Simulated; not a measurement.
System: pyrite PtSb₂. Method: rVV10 (PAW).

Numerical settings: plane-wave cutoff 520 eV, 6×6×6 k mesh, Fermi–Dirac smearing 0.01 eV, scalar-relativistic PAW data made under PBE.

Shape and atoms are relaxed at each volume.

Pressure at four volumes; x = ln(V/24.263 Å³). One pressure is withheld.

```csv
V (Å³/atom),x,P (GPa)
23.292,-0.0408,?
23.777,-0.0202,2.06
24.263,0.0000,0.01
25.233,0.0392,-3.40
```

Q: Pass a parabola P(x) through the three rows shown, estimate the bulk modulus and its pressure derivative near zero pressure, and predict the withheld pressure.

A: Slopes between the rows: (0.01 − (2.06))/(0.0000 − (-0.0202)) = -101.49 and (-3.40 − (0.01))/(0.0392 − (0.0000)) = -86.99 GPa. Their difference over the span 0.0594 is c = 14.50/0.0594 = 244.1 GPa, so P(x) = 2.06 + (-101.49)(x − (-0.0202)) + 244.1 (x − (-0.0202))(x − (0.0000)). At the middle row B = −dP/dx = −[-101.49 + 244.1 × 0.0202] = 96.6 GPa, and B′ = dB/dP = 2c/B = 5.1. At x = -0.0408 the parabola gives 4.36 GPa; the run gives 4.38 GPa. The Birch–Murnaghan fit to the energies at all volumes has B0 = 96.3 GPa and B′ = 5.2.

Note: the gap of the solid is closed in this run; this level leaves the solid without a gap, although one is measured; the bulk modulus comes from volumes at which shape and atoms were relaxed.

Spin–orbit coupling is not included; it can open a gap where bands touch, and shift volumes and moduli.
